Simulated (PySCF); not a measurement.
These are PBE-D3(BJ)/def2-TZVP // B3LYP-D3(BJ)/def2-TZVP (PySCF) values and carry that method's errors. All species are isolated molecules in the gas phase. One relaxed conformer stands for a flexible species; it need not be the lowest. Excitations are Tamm–Dancoff values on a coarser integration grid. The basis has no diffuse functions, so Rydberg states are missing or too high.

Reference species (SMILES): `[C@H]12C[C@H]1C2` (neutral, multiplicity 1).

| Property | Value |
|---|---|
| HOMO | -5.81 eV |
| HOMO–LUMO gap | 6.77 eV |
| T1 excitation (TDA) | 6.44 eV |

Changed species: `C=CC=C` (C–C–C–C torsion 180°).

Task: Predict the effect on the HOMO, HOMO–LUMO gap and T1 excitation (TDA).

Result: the HOMO falls by 0.03 eV, to -5.84 eV; the HOMO–LUMO gap falls by 2.75 eV, to 4.02 eV; the T1 excitation (TDA) falls by 3.21 eV, to 3.23 eV.
